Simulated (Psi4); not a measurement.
# SiH3OF (SMILES O[SiH2]F) at TPSSh/aug-cc-pVDZ

What is the energy change on altering one bond length of SiH3OF at TPSSh/aug-cc-pVDZ? 

The calculation is run with Psi4 1.11.

4 further runs of the same task are left out: 2 that didn't finish, 2 set aside as unsound or not needed.

**1. The molecule**

SiH3OF has 6 atoms, charge 0, and is taken as a singlet. As SMILES, `O[SiH2]F`. The coordinates come from a PBE0-D4/def2-TZVP relaxation. This is one conformer, not always the lowest.

Bond lengths: O1–Si2 1.630 Å, Si2–F3 1.596 Å, O1–H4 0.958 Å, Si2–H5 1.474 Å, Si2–H6 1.482 Å. Angles: O1–Si2–F3 111.0°, O1–Si2–H5 106.4°, O1–Si2–H6 111.7°, F3–Si2–H5 108.2°, F3–Si2–H6 106.0°, Si2–O1–H4 119.1°, H5–Si2–H6 113.7°.

**2. Energy and gradient at TPSSh/aug-cc-pVDZ**

File fh3osi.json:

```json
{
 "schema_name": "qcschema_input",
 "schema_version": 1,
 "molecule": {
  "schema_name": "qcschema_molecule",
  "schema_version": 2,
  "symbols": ["O", "Si", "F", "H", "H", "H"],
  "geometry": [-1.61288125, -0.39533071, -1.74629591, 0.71488339, -0.01757445, 0.23413707, 0.34166248, -1.74383927, 2.6792537, -3.23936852, 0.28383686, -1.33339075, 3.015247, -0.86643943, -1.0881043, 0.86001436, 2.61840452, 1.16709485],
  "molecular_charge": 0,
  "molecular_multiplicity": 1,
  "fix_symmetry": "c1"
 },
 "driver": "gradient",
 "model": {
  "method": "tpssh",
  "basis": "aug-cc-pVDZ"
 },
 "keywords": {
  "puream": true,
  "e_convergence": 1e-09,
  "d_convergence": 1e-08,
  "scf_type": "pk",
  "dft_radial_points": 99,
  "dft_spherical_points": 590
 }
}
```

Started as:

```
$ psi4 --qcschema fh3osi.json -n 1 --memory 1600MB
```

stdout, shortened:

```text
[...]
                   'protocols': {'error_correction': {'default_policy': True, 'policies': None},
                                 'native_files': 'none',
[...]
  Running in c1 symmetry.
[...]
  Nuclear repulsion =  119.528429853834041
[...]
  Multiplicity = 1
[...]
  Nalpha       = 17
  Nbeta        = 17
[...]
    Number of basis functions: 100
[...]
   @RKS iter   1:  -466.26362743037157   -2.75181e-01   7.91374e-03 ADIIS/DIIS
[...]
   @RKS iter  11:  -466.49279268582802    0.00000e+00   2.26234e-09 DIIS
[...]
    Orbital Energies [Eh]
    ---------------------
    Doubly Occupied:
       1A    -66.073846     2A    -24.617709     3A    -19.094414
       4A     -5.284310     5A     -3.634798     6A     -3.632336
       7A     -3.629902     8A     -1.170289     9A     -1.009437
      10A     -0.572669    11A     -0.495713    12A     -0.437492
      13A     -0.431336    14A     -0.402324    15A     -0.365008
      16A     -0.337605    17A     -0.317438
[...]
  @RKS Final Energy:  -466.49279268582802
   => Energetics <=
    Nuclear Repulsion Energy =            119.5284298538340408
    One-Electron Energy =                -883.6292093690778984
    Two-Electron Energy =                 334.8326198490224215
    DFT Exchange-Correlation Energy =     -37.2246330196065927
    Empirical Dispersion Energy =           0.0000000000000000
    VV10 Nonlocal Energy =                  0.0000000000000000
    Total Energy =                       -466.4927926858280216
[...]
 Multipole Moments:
 ------------------------------------------------------------------------------------
     Multipole            Electronic (a.u.)      Nuclear  (a.u.)        Total (a.u.)
 ------------------------------------------------------------------------------------
 L = 1.  Multiply by 2.5417464519 to convert [e a0] to [Debye]
 Dipole X            :         -0.4156397            0.1287650           -0.2868747
 Dipole Y            :         -1.9304455            2.4552553            0.5248098
 Dipole Z            :          2.2559974           -2.3910241           -0.1350267
 Magnitude           :                                                    0.6131514
[...]
  -Total Gradient:
     Atom            X                  Y                   Z
    ------   -----------------  -----------------  -----------------
       1        0.016876245118     0.007164571876     0.021793988687
       2       -0.025893873510    -0.023798758302     0.008120114128
       3        0.004479185642     0.020660662357    -0.028817734094
       4        0.006578222393    -0.002785441957    -0.001535728811
       5       -0.001791419842     0.001033545866     0.001438655756
       6       -0.000283801197    -0.002335818139    -0.000981258052
[...]
```

The result, in JSON:

```text
{
 "driver": "gradient",
 "model": {
  "method": "tpssh",
  "basis": "aug-cc-pVDZ"
 },
 "success": true,
 "return_result": [0.016876245117663974, 0.00716457187608896, 0.021793988687131477, -0.025893873510090246, -0.023798758302003363, 0.008120114128462462, 0.004479185641759593, 0.020660662356547385, -0.02881773409408908, 0.0065782223925925365, -0.002785441957226603, -0.0015357288105500438, -0.001791419842103209, 0.0010335458664920971, 0.001438655756280105, -0.00028380119738562193, -0.0023358181385136345, -0.0009812580522172015],
 "properties": {
  "calcinfo_nbasis": 100,
  "calcinfo_nmo": 100,
  "calcinfo_nalpha": 17,
  "calcinfo_nbeta": 17,
  "calcinfo_natom": 6,
  "nuclear_repulsion_energy": 119.52842985383404,
  "return_energy": -466.492792685828,
  "return_gradient": [0.016876245117663974, 0.00716457187608896, 0.021793988687131477, -0.025893873510090246, -0.023798758302003363, 0.008120114128462462, 0.004479185641759593, 0.020660662356547385, -0.02881773409408908, 0.0065782223925925365, -0.002785441957226603, -0.0015357288105500438, -0.001791419842103209, 0.0010335458664920971, 0.001438655756280105, -0.00028380119738562193, -0.0023358181385136345, -0.0009812580522172015],
  "scf_one_electron_energy": -883.6292093690779,
  "scf_two_electron_energy": 334.8326198490224,
  "scf_xc_energy": -37.22463301960659,
  "scf_dipole_moment": [-0.28687465198337503, 0.5248098226199553, -0.13502671182898052],
  "scf_total_energy": -466.492792685828,
  "scf_total_gradient": [0.016876245117663974, 0.00716457187608896, 0.021793988687131477, -0.025893873510090246, -0.023798758302003363, 0.008120114128462462, 0.004479185641759593, 0.020660662356547385, -0.02881773409408908, 0.0065782223925925365, -0.002785441957226603, -0.0015357288105500438, -0.001791419842103209, 0.0010335458664920971, 0.001438655756280105, -0.00028380119738562193, -0.0023358181385136345, -0.0009812580522172015],
  "scf_iterations": 11
 }
}
```

Wall time 80 s (1 thread of Intel Xeon Platinum 8375C at 2.90GHz (Ice Lake), shared host); peak memory 0.83 GiB.

**3. The distorted shape**

File job.py:

```python
import psi4

psi4.set_memory('1600 MB')
psi4.set_num_threads(1)
psi4.core.set_output_file('psi4.out', False)

m = psi4.geometry("""
0 1
O     -1.038240    -0.239180    -1.081274
Si     0.378300    -0.009300     0.123900
F      0.180800    -0.922800     1.417800
H     -1.898940     0.120220    -0.862774
H      1.595600    -0.458500    -0.575800
H      0.455100     1.385600     0.617600
units angstrom
symmetry c1
""")

psi4.set_options({
    'basis': 'aug-cc-pVDZ',
    'puream': True,
    'e_convergence': 1e-09,
    'd_convergence': 1e-08,
    'scf_type': 'pk',
    'dft_radial_points': 99,
    'dft_spherical_points': 590,
})

e_tot = psi4.gradient('tpssh', molecule=m)
print('gradient / Eh bohr^-1')
print(e_tot.np.round(6))
```

Started as:

```
$ python job.py
```

psi4.out, shortened:

```text
[...]
  Running in c1 symmetry.
[...]
  Nuclear repulsion =  113.074264932953412
[...]
  Multiplicity = 1
[...]
  Nalpha       = 17
  Nbeta        = 17
[...]
    Number of basis functions: 100
[...]
   @RKS iter   1:  -466.24916114022062   -4.36362e-01   7.83908e-03 ADIIS/DIIS
[...]
   @RKS iter  11:  -466.47875746767386   -6.82121e-13   3.23969e-09 DIIS
[...]
  @RKS Final Energy:  -466.47875746767386
   => Energetics <=
    Nuclear Repulsion Energy =            113.0742649329534117
    One-Electron Energy =                -870.7082585525874947
    Two-Electron Energy =                 328.2967292120669072
    DFT Exchange-Correlation Energy =     -37.1414930601066686
    Empirical Dispersion Energy =           0.0000000000000000
    VV10 Nonlocal Energy =                  0.0000000000000000
    Total Energy =                       -466.4787574676738586
[...]
 Multipole Moments:
 ------------------------------------------------------------------------------------
     Multipole            Electronic (a.u.)      Nuclear  (a.u.)        Total (a.u.)
 ------------------------------------------------------------------------------------
 L = 1.  Multiply by 2.5417464519 to convert [e a0] to [Debye]
 Dipole X            :          0.0102428            0.0449165            0.0551593
 Dipole Y            :         -1.8828746            2.4416482            0.5587736
 Dipole Z            :          2.5687975           -2.4623612            0.1064363
 Magnitude           :                                                    0.5714885
[...]
  -Total Gradient:
     Atom            X                  Y                   Z
    ------   -----------------  -----------------  -----------------
       1       -0.061692528554     0.000774365072    -0.032148502090
       2        0.047353092127    -0.014233045338     0.060511377260
       3        0.005648922499     0.019667876248    -0.024553992913
       4        0.005129496526    -0.006463581665    -0.009287478585
       5        0.001557013977     0.001776681972     0.003993772538
       6        0.002011392886    -0.001492376383     0.001474468991
[...]
```

Standard output:

```text
Memory set to   1.490 GiB by Python driver.
  Threads set to 1 by Python driver.
gradient / Eh bohr^-1
[[-0.061693  0.000774 -0.032149]
 [ 0.047353 -0.014233  0.060511]
 [ 0.005649  0.019668 -0.024554]
 [ 0.005129 -0.006464 -0.009287]
 [ 0.001557  0.001777  0.003994]
 [ 0.002011 -0.001492  0.001474]]
```

Wall time 74 s (1 thread of Intel Xeon Platinum 8375C at 2.90GHz (Ice Lake), shared host); peak memory 0.87 GiB.

**4. Results**

Level: TPSSh/aug-cc-pVDZ.

| quantity | value |
| --- | --- |
| first shape: total energy | -466.49279 Eh |
| first shape: dipole moment | 1.56 D |
| first shape: HOMO energy | -8.64 eV |
| first shape: LUMO energy | -0.61 eV |
| first shape: HOMO–LUMO gap | 8.03 eV |
| first shape: largest force on an atom | 1.856 eV/Å |
| distorted shape: total energy | -466.47876 Eh |
| distorted shape: dipole moment | 1.45 D |
| distorted shape: HOMO energy | -8.10 eV |
| distorted shape: LUMO energy | -0.77 eV |
| distorted shape: HOMO–LUMO gap | 7.33 eV |
| distorted shape: largest force on an atom | 4.018 eV/Å |
| energy change with the O1–Si2 bond stretched from 1.630 to 1.874 Å | 0.382 eV |

What this shows: With the O1–Si2 bond stretched from 1.630 to 1.874 Å the energy rises by 0.38 eV (36.8 kJ/mol). The first shape isn't relaxed at this level, so the change isn't measured from a minimum. The largest force (first shape) is 1.86 eV/Å: the shape isn't a stationary point for this species at this level.
